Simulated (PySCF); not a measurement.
Complexes of hydrogen cyanide

Gas-phase complexes of hydrogen cyanide, each in one structure from a short search with a few starts, optimised by PBE0-D3(BJ)/def2-SVPD or PBE0-D3(BJ)/def2-TZVPD; other ways of binding may lie lower. Energies in kcal/mol, PBE0-D3(BJ)/def2-TZVPD, counterpoise-corrected (PySCF): interaction is complex less parts frozen as they stand in it, binding adds what it costs to deform them. Contacts are written partner···hydrogen cyanide; electrostatic, Pauli and orbital are terms of the uncorrected same energy, whose rest is dispersion or correlation.

2 other partners are left out, for which the search missed the form known or expected to bind best.

Frequency runs check only 1 of the 4 structures; these show no clear imaginary mode. 3 further partners within 0.25 kcal/mol of a listed one are not ranked.

Question: Order these partners of hydrogen cyanide by binding energy, strongest first: hydrogen fluoride, fluoromethane, acetylene, formic acid.

Answer: hydrogen fluoride (-8.0), formic acid (-6.3), fluoromethane (-3.6), acetylene (-2.9).
```json
{"partner": "hydrogen fluoride", "contact": "H···N", "distance (Å)": "1.80", "binding": "-8.0", "interaction": "-8.2", "electrostatic": "-11.3", "Pauli": "10.0", "orbital": "-6.6"}
{"partner": "formic acid", "contact": "H···N", "distance (Å)": "1.85", "binding": "-6.3", "interaction": "-6.6", "electrostatic": "-10.4", "Pauli": "10.9", "orbital": "-6.4"}
{"partner": "fluoromethane", "contact": "F···H", "distance (Å)": "2.06", "binding": "-3.6", "interaction": "-3.7", "electrostatic": "-4.6", "Pauli": "2.9", "orbital": "-1.6"}
{"partner": "acetylene", "contact": "C···H", "distance (Å)": "2.56", "binding": "-2.9", "interaction": "-2.9", "electrostatic": "-3.3", "Pauli": "2.6", "orbital": "-1.7"}
```

Timing: 8 timed runs behind this (inputs of 5 to 8 atoms) took 5.4 s to 2 min of wall time each (median 14 s), on one thread of various Arm Neoverse and Intel Xeon processors. The hosts were shared with other jobs, which can slow a run.
